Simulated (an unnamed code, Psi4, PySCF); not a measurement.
Species: propyne, C3H4, net charge 0, singlet state. SMILES: CC#C
Coordinates optimised at B3LYP-D3(BJ)/def2-TZVP (unnamed code):
```xyz
7

C     -0.0011    -0.0004     0.2181
C     -0.0068    -0.0029     1.4176
C      0.0060     0.0025    -1.2360
H     -0.0119    -0.0051     2.4795
H      0.0152     1.0232    -1.6237
H      0.8874    -0.5130    -1.6226
H     -0.8790    -0.5002    -1.6311
```

B3LYP/6-311+G** beside other levels, property by property. Set-up: frozen cores in correlated levels; atomisation electronic, to ground-state atoms; dispersion terms only where a functional's name holds one; 6-311+G** with 5d; non-relativistic; UHF or UKS for open shells; 6-31G* and kin with 6d, 5d where marked; no spin-orbit coupling. Basis-set limits of correlation are two-point, X^-3; Hartree-Fock from the larger set. [CCSD(T)-MP2]/basis is that difference in the basis named. Ab initio and DFT rows: single points at B3LYP-D3(BJ) geometries (unnamed code), with unscaled harmonic terms from B3LYP/6-31G* at its own minima, enthalpies of formation by atomisation with measured atoms. Anions need diffuse functions, which STO-3G, LANL2DZ, def2-SVP, cc-pVDZ and Pople sets without + lack.

Measured values: Active Thermochemical Tables 1.112 (ions: stationary electron), as tabulated in the package chemicals; they hold spin-orbit and core effects, anharmonicity. Coupled cluster (unnamed code) is a level with limits of its own, used here on species with T1 under 0.025 (0.045 for open shells) and stable references: RI-MP2/CBS(aug-cc-pVTZ,aug-cc-pVQZ)+[CCSD(T)-MP2]/aug-cc-pVTZ.

```json
[
 {"property": "deprotonation enthalpy (C-H bond) at 298 K, to C#C[CH2-] + H+ (kcal/mol)", "B3LYP/6-311+G** (unnamed code)": "380.4", "BP86/def2-SVP (PySCF)": "385.6", "wB97X-D/6-31G* (Psi4)": "399.4", "wB97X-V/def2-TZVPD (unnamed code)": "385.4", "to compare with": "384.1 coupled cluster"},
 {"property": "enthalpy of formation at 298 K (kcal/mol)", "B3LYP/6-311+G** (unnamed code)": "51.7", "BP86/def2-SVP (PySCF)": "22.4", "wB97X-D/6-31G* (Psi4)": "50.9", "wB97X-V/def2-TZVPD (unnamed code)": "48.8", "to compare with": "44.4 measured"},
 {"property": "atomisation energy (kcal/mol)", "B3LYP/6-311+G** (unnamed code)": "698.0", "BP86/def2-SVP (PySCF)": "727.3", "wB97X-D/6-31G* (Psi4)": "698.8", "wB97X-V/def2-TZVPD (unnamed code)": "701.0", "to compare with": "703.0 coupled cluster"}
]
```

As the rows show:
- deprotonation enthalpy (C-H bond) at 298 K, to C#C[CH2-] + H+: B3LYP/6-311+G** lies 3.7 kcal/mol below coupled cluster.
- enthalpy of formation at 298 K: B3LYP/6-311+G** lies 7.3 kcal/mol above the measured value.
- atomisation energy: B3LYP/6-311+G** lies 5.0 kcal/mol below coupled cluster.

The properties are those with a value to compare with, at most eight drawn at random. No case is left out for the size of its miss. Left out are saddle points of the reference geometry, anions that the best level run finds unbound, excited spin states, species near biochemistry, cases with under five habitual levels, runs that failed or whose electronic state is in doubt, and table entries that another table contradicts.
